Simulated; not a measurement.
Geometry optimisation, RKS B3LYP-D4/def2-SVP.

The input (input.yaml):

```yaml
crystal:
  periodic: [false, false, false]
  atoms:
    - { symbol: C, position_ang: [-0.5743, 1.1265, -0.6037] }
    - { symbol: C, position_ang: [0.3459, 0.2065, -0.3232] }
    - { symbol: C, position_ang: [0.226, -0.8734, 0.6853] }
    - { symbol: F, position_ang: [0.3842, -2.0624, 0.069] }
    - { symbol: H, position_ang: [-0.4227, 1.8927, -1.3688] }
    - { symbol: H, position_ang: [-1.5378, 1.1277, -0.1164] }
    - { symbol: H, position_ang: [1.3051, 0.2543, -0.8671] }
    - { symbol: H, position_ang: [-0.47859, -0.07407, 0.33223] }
    - { symbol: H, position_ang: [-0.8047, -0.8873, 1.1251] }
basis:
  gaussian: { orbitals: def2-SVP }
hamiltonian:
  xc: b3lyp
  dispersion: d4
relax:
  f_tol: 0.02
  max_steps: 50
```

Run as:

```bash
$ dft run input.yaml --threads 1 --pin off --max-ram 2048MiB --backend cpu --events-out ev --progress --plain --runs-dir out
```

Question: Where does it end, and by what steps?

Answer: It converged. After 20 steps the energy has fallen by 6.377 eV; H8 moved furthest, 1.19 Å. Parted: C2–H8.

| step | energy less start (eV) | largest force component (eV/Å) | accepted |
| --- | --- | --- | --- |
| 0 | 0.0000 | 5.110 | yes |
| 1 | -1.2021 | 3.042 | yes |
| 2 | -2.0517 | 2.861 | yes |
| 3 | -2.8859 | 3.951 | yes |
| 4 | -4.0332 | 4.823 | yes |
| 5 | -5.0798 | 3.954 | yes |
| 6 | -5.7863 | 2.023 | yes |
| 7 | -6.1484 | 1.424 | yes |
| 8 | -6.1650 | 2.022 | yes |
| 9 | -6.2772 | 1.282 | yes |
| 10 | -6.3078 | 0.930 | yes |
| 11 | -6.3412 | 0.317 | yes |
| 12 | -6.3500 | 0.203 | yes |
| 13 | -6.3630 | 0.272 | yes |
| 14 | -6.3716 | 0.152 | yes |
| 15 | -6.3761 | 0.076 | yes |
| 16 | -6.3542 | 0.623 | no |
| 17 | -6.3772 | 0.046 | yes |
| 18 | -6.3771 | 0.073 | no |
| 19 | -6.3773 | 0.032 | yes |
| 20 | -6.3774 | 0.016 | yes |

```xyz
9
Properties=species:S:1:pos:R:3
C -0.523 1.288 -0.746
C 0.288 0.333 -0.285
C -0.179 -0.884 0.449
F 0.343 -2.030 -0.130
H -0.134 2.178 -1.249
H -1.611 1.217 -0.638
H 1.374 0.415 -0.416
H -1.281 -0.950 0.448
H 0.164 -0.858 1.501
```

Whether the end is a true minimum wasn't checked by a vibrational analysis.

Time of the run: 54 s on 1 CPU thread of a shared host.
